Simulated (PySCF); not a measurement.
One molecule, one basis, several functionals.

Compound: C3H4O2.
Cartesian coordinates in Å at the PBE0-D3(BJ)/def2-SVP level; atoms count from 1:
```xyz
9
C3H4O2 angstrom
C     -1.688    0.481    0.200
C     -0.531   -0.172    0.170
O      0.647    0.499    0.385
C      1.797   -0.195    0.333
O      1.898   -1.366    0.121
H     -1.726    1.556    0.391
H     -2.618   -0.061    0.031
H     -0.417   -1.242   -0.016
H      2.639    0.501    0.521
```

PySCF, pcSseg-2 basis, density fitting, gas phase, PBE0-D3(BJ)/def2-SVP geometry. One functional is left out:

```json
{"functional": "B97-D", "exact exchange (%)": "0", "HOMO energy (eV)": "-6.43", "LUMO energy (eV)": "-1.80", "dipole moment (D)": "1.637"}
{"functional": "BLYP", "exact exchange (%)": "0", "HOMO energy (eV)": "-6.35", "LUMO energy (eV)": "-1.80", "dipole moment (D)": "1.643"}
{"functional": "BP86", "exact exchange (%)": "0", "HOMO energy (eV)": "-6.58", "LUMO energy (eV)": "-1.98", "dipole moment (D)": "1.637"}
{"functional": "LDA", "exact exchange (%)": "0", "HOMO energy (eV)": "-6.71", "LUMO energy (eV)": "-2.18", "dipole moment (D)": "1.682"}
{"functional": "OPBE", "exact exchange (%)": "0", "HOMO energy (eV)": "-6.45", "LUMO energy (eV)": "-1.77", "dipole moment (D)": "1.590"}
{"functional": "PBE", "exact exchange (%)": "0", "HOMO energy (eV)": "-6.50", "LUMO energy (eV)": "-1.91", "dipole moment (D)": "1.628"}
{"functional": "B3LYP", "exact exchange (%)": "20", "HOMO energy (eV)": "-7.40", "LUMO energy (eV)": "-1.10", "dipole moment (D)": "1.664"}
{"functional": "PBE0", "exact exchange (%)": "25", "HOMO energy (eV)": "-7.61", "LUMO energy (eV)": "-0.83", "dipole moment (D)": "1.650"}
```

**Question.** Predict the row of mPW1PW91 (25 % exact exchange) by straight lines through the other rows, and check it.

**Answer.** 
```
         property   line  computed  computed − line  PBE0 (25 %), for comparison
 HOMO energy (eV)  -7.62     -7.63            -0.01                        -7.61
 LUMO energy (eV)  -0.86     -0.84            +0.02                        -0.83
dipole moment (D)  1.658     1.653           -0.005                        1.650
```

**Question.** Which of these properties follows the share of exact exchange most closely, and which least?

**Answer.** Most closely the HOMO energy, least the dipole moment; the correlations over the tabulated rows are HOMO energy -0.975, LUMO energy 0.958, dipole moment 0.337. The HOMO energy moves by -0.445 eV for every 10 %. Functionals with the same share still differ in their other parts: at 0 % BLYP and LDA differ by 0.36 eV in it.

Run times: 8 timed runs behind this (inputs of 9 atoms) took 17 to 25 s of wall time each (median 22 s), on one thread (processor not recorded). Of these: PBE0/pcSseg-2 NMR shielding, 17 s; B3LYP/pcSseg-2 NMR shielding, 17 s; LDA/pcSseg-2 NMR shielding, 19 s; BLYP/pcSseg-2 NMR shielding, 24 s; PBE/pcSseg-2 NMR shielding, 24 s; OPBE/pcSseg-2 NMR shielding, 25 s. The times give a sense of scale, and aren't a controlled comparison.
